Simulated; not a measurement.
# AlH3S: ladder of basis sets

How does the energy of AlH3S converge with the basis? A script is to give a ladder of basis sets; the system is AlH3S.

All numbers are computed with the Python package of the program. The levels of theory stand in the script.

## (1) The system

Bond lengths: Al1–S2 2.223 Å, Al1–H3 1.617 Å, Al1–H4 1.639 Å, S2–H5 1.422 Å. Angles: Al1–S2–H5 90.6°, S2–Al1–H3 123.2°, S2–Al1–H4 117.8°, H3–Al1–H4 118.9°.

The script holds or builds the structure itself.

## (2) The script

Input file alh3s_basis.py:

```python
import dft as az

GEOMETRY = """
Al   -0.58020    0.06810   -0.18410
S     1.19150    0.37730    1.12320
H    -1.75290   -0.99390    0.15160
H    -0.74440    1.04000   -1.49380
H     1.93600   -0.56510    0.36160
"""


def main() -> None:
    molecule = az.Crystal.molecule()
    for line in GEOMETRY.strip().splitlines():
        symbol, *xyz = line.split()
        molecule = molecule.atom(symbol, [float(v) for v in xyz])

    calc = molecule.calculation().functional("HF")

    energies = {}
    for basis in ["STO-3G", "6-31G", "6-31G*", "def2-SVP", "def2-SVPD", "def2-TZVP", "def2-TZVPP"]:
        data = calc.basis(gaussian=basis).run(threads=1).report
        size = data["n_frozen"] + data["n_occupied"][0] + data["n_virtual"][0]
        energies[basis] = (data["reference_energy_ev"] / 27.211386246, data["free_energy_ev"] / 27.211386246)
        print(f"{basis:14s} {size:4d} orbitals  reference {energies[basis][0]:14.6f} Ha  total {energies[basis][1]:14.6f} Ha")

    last = energies["def2-TZVPP"][1]
    for basis, (_, total) in energies.items():
        print(f"{basis:14s} lies {27.211386 * (total - last):9.4f} eV above def2-TZVPP")


if __name__ == "__main__":
    main()
```

## (3) The input behind the calls

The engine receives this input (first run):

```yaml
crystal:
  periodic: [false, false, false]
  atoms:
    - { symbol: Al, position_ang: [-0.5802, 0.0681, -0.1841] }
    - { symbol: S, position_ang: [1.1915, 0.3773, 1.1232] }
    - { symbol: H, position_ang: [-1.7529, -0.9939, 0.1516] }
    - { symbol: H, position_ang: [-0.7444, 1.04, -1.4938] }
    - { symbol: H, position_ang: [1.936, -0.5651, 0.3616] }
basis:
  gaussian:
    orbitals: STO-3G
hamiltonian:
  xc: hf
```

## (4) The run

Run with:

```sh
$ python alh3s_basis.py
```

The program printed:

```text
STO-3G           21 orbitals  reference    -633.918146 Ha  total    -633.918146 Ha
6-31G            32 orbitals  reference    -641.111888 Ha  total    -641.111888 Ha
6-31G*           44 orbitals  reference    -641.172770 Ha  total    -641.172770 Ha
def2-SVP         51 orbitals  reference    -641.008976 Ha  total    -641.008976 Ha
def2-SVPD        75 orbitals  reference    -641.017474 Ha  total    -641.017474 Ha
def2-TZVP        92 orbitals  reference    -641.231577 Ha  total    -641.231577 Ha
def2-TZVPP      126 orbitals  reference    -641.232653 Ha  total    -641.232653 Ha
STO-3G         lies  199.0379 eV above def2-TZVPP
6-31G          lies    3.2862 eV above def2-TZVPP
6-31G*         lies    1.6295 eV above def2-TZVPP
def2-SVP       lies    6.0866 eV above def2-TZVPP
def2-SVPD      lies    5.8553 eV above def2-TZVPP
def2-TZVP      lies    0.0293 eV above def2-TZVPP
def2-TZVPP     lies    0.0000 eV above def2-TZVPP
```

Wall time 3.1 s (1 thread of Arm Neoverse V1, shared host); peak memory 0.24 GiB.

## (5) Inputs of later runs

The engine's inputs for some of the other runs:

Run 4, against run 1:

```diff
@@ -11 +11 @@
-    orbitals: STO-3G
+    orbitals: def2-SVP
```

Run 5, against run 1:

```diff
@@ -11 +11 @@
-    orbitals: STO-3G
+    orbitals: def2-SVPD
```

Run 6, against run 1:

```diff
@@ -11 +11 @@
-    orbitals: STO-3G
+    orbitals: def2-TZVP
```

## (6) What each run gave

One row for each of the 7 runs:

```
run       basis  energy (eV)  SCF cycles  CPU time (s)
  1      STO-3G  -17249.7915           9          0.06
  2       6-31G  -17445.5432          10          0.18
  3      6-31G*  -17447.1999          10          0.23
  4    def2-SVP  -17442.7428          10          0.19
  5   def2-SVPD  -17442.9741          11           0.4
  6   def2-TZVP  -17448.8001          11          0.53
  7  def2-TZVPP  -17448.8294          11             1
```

## (7) Results

```
                           quantity                                                value
                      runs compared                                                    7
change of the total from set to set  -195.752, -1.657, +4.457, -0.231, -5.826, -0.029 eV
```

What this shows: Against STO-3G: 6-31G -7193.7 mHa, 6-31G* -7254.6 mHa, def2-SVP -7090.8 mHa, def2-SVPD -7099.3 mHa, def2-TZVP -7313.4 mHa and def2-TZVPP -7314.5 mHa. The last step alone is -1.08 mHa (these two sets differ little on atoms other than hydrogen). Reading the output:
- The drop along the ladder measures the basis error, and is no property of the molecule.
- The geometry is a force-field or estimated start, not a minimum of this method, and the last set is no limit. Much of the fall in a total is atomic energy, which cancels in bond and reaction energies.
- Totals across families of basis sets mostly measure their core functions.
